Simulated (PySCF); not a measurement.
Highest orbital energy against ionisation energy along the halogens

Calculated with PySCF 2.14, no spin-orbit coupling. Each cell gives −ε(HOMO) / ΔSCF in eV; NIST values include spin-orbit coupling, (s) semi-empirical, (t) theoretical.

| species | UHF | LDA | PBE | PBE0 | r2SCAN | NIST (lowest levels) |
| --- | --- | --- | --- | --- | --- | --- |
| F (x2c-TZVPPall with one added diffuse shell each of s, p, d type, spin-free X2C) | 18.483 / 15.645 | 10.345 / 17.932 | 10.284 / 17.637 | 12.546 / 17.429 | 10.767 / 17.521 | 17.423 |
| Cl (x2c-TZVPPall with one added diffuse shell each of s, p, d type, spin-free X2C) | 13.068 / 11.757 | 8.198 / 13.196 | 8.118 / 12.965 | 9.588 / 12.947 | 8.452 / 13.000 | 12.968 |
| Br (x2c-TZVPPall with one added diffuse shell each of s, p, d type, spin-free X2C) | 11.776 / 10.721 | 7.564 / 12.079 | 7.429 / 11.793 | 8.747 / 11.799 | 7.753 / 11.862 | 11.814 |
| I (x2c-TZVPPall with one added diffuse shell each of s, p, d, f type, spin-free X2C) | 10.442 / 9.594 | 6.915 / 10.853 | 6.758 / 10.550 | 7.909 / 10.576 | 7.050 / 10.598 | 10.451 |
| At (x2c-TZVPPall with one added diffuse shell each of s, p, d, f type, spin-free X2C) | 9.795 / 9.001 | 6.549 / 10.293 | 6.363 / 9.974 | 7.440 / 9.986 | 6.617 / 9.953 | 9.318 |

Q: How far is −ε(HOMO) from ΔSCF on average for each method, and why?

A: UHF 1.37 eV; LDA -4.96 eV; PBE -4.79 eV; PBE0 -3.30 eV; r2SCAN -4.46 eV. Hartree-Fock orbital energies lack relaxation and so exceed the ΔSCF value; semilocal functionals have convex E(N) from self-interaction, so their HOMO lies far too high; exact exchange moves hybrids part of the way back.

Cost: 5 of the runs behind this (PySCF) needed 2.8 to 11 s of wall time each (median 5.5 s), on one thread of Arm Neoverse V2. The hosts were shared with other jobs, which can slow a run. Work shared with other runs, such as the integrals, isn't counted.
